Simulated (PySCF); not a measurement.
Gas-phase reaction: 4 CH₂F + 2 CHF → 2 CHF₃ + C₄H₈ (isobutene)

Computed with PySCF and rigid-rotor harmonic-oscillator thermochemistry at 1 bar. † marks an energy on the PBE0/def2-TZVP geometry and frequencies; other levels use their own. Open shells (unrestricted): CH₂F (multiplicity 2); the rest are closed-shell singlets. B3LYP is the form with VWN-RPA correlation. CH₂F, CHF: computed as isolated molecules; such fragments, hydroxides, amides, oligomers or adducts are transient or little studied in the gas. The harmonic model lacks anharmonicity and excited electronic states, which grow with temperature; levels with a mode under 35 cm⁻¹ are left out. Internal rotation in C₄H₈ (isobutene) is treated as a harmonic vibration of one conformer, which makes the entropy rough.

| level | ΔE electronic, kJ | ΔH°(298 K), kJ | ΔS°(298 K), J/K | ΔG°(1800 K), kJ |
|---|---|---|---|---|
| B3LYP/def2-TZVP† | -1567 | -1498 | -582 | -448 |
| PBE/def2-SVP | -1697 | -1630 | -582 | -586 |
| PBE0/def2-QZVP† | -1643 | -1573 | -582 | -524 |
| PBE0/def2-SVP† | -1711 | -1641 | -582 | -592 |
| LDA/def2-TZVP† | -1879 | -1810 | -582 | -760 |
| ωB97M-V/def2-TZVP† | -1646 | -1576 | -582 | -527 |
ΔH° is lowest at LDA/def2-TZVP† and highest at B3LYP/def2-TZVP†. No reference value is set beside these.
